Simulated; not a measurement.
input.yaml

```yaml
crystal:
  periodic: [false, false, false]
  atoms:
    - { symbol: Al, position_ang: [0.111718, -0.558542, -0.34866] }
    - { symbol: H, position_ang: [0.141612, 0.313577, 2.264766] }
    - { symbol: Cl, position_ang: [1.784969, 0.524952, -1.057757] }
    - { symbol: H, position_ang: [-1.304949, 0.107104, -0.602194] }
    - { symbol: Si, position_ang: [0.51559, -2.636667, 0.673057] }
    - { symbol: H, position_ang: [-0.304618, -3.738876, 0.06953] }
    - { symbol: H, position_ang: [1.956746, -3.026595, 0.555424] }
    - { symbol: H, position_ang: [0.174032, -2.608568, 2.132581] }
    - { symbol: H, position_ang: [0.232501, -0.376085, 2.070052] }
basis:
  gaussian: { orbitals: def2-SVP }
hamiltonian:
  xc: pbe0
  dispersion: d4
relax:
  f_tol: 0.03
  max_steps: 50
```

Launched with:

```bash
$ dft run input.yaml --threads 2 --pin off --max-ram 3072MiB --backend cpu --events-out ev --progress --plain --runs-dir out
```

Hardware: 2 threads of Arm Neoverse V1, with other jobs on the host.

**Question.** Roughly how long does this run take, and how much memory?

**Answer.** 14 s, with a peak of 0.17 GiB, for 8 ionic steps.
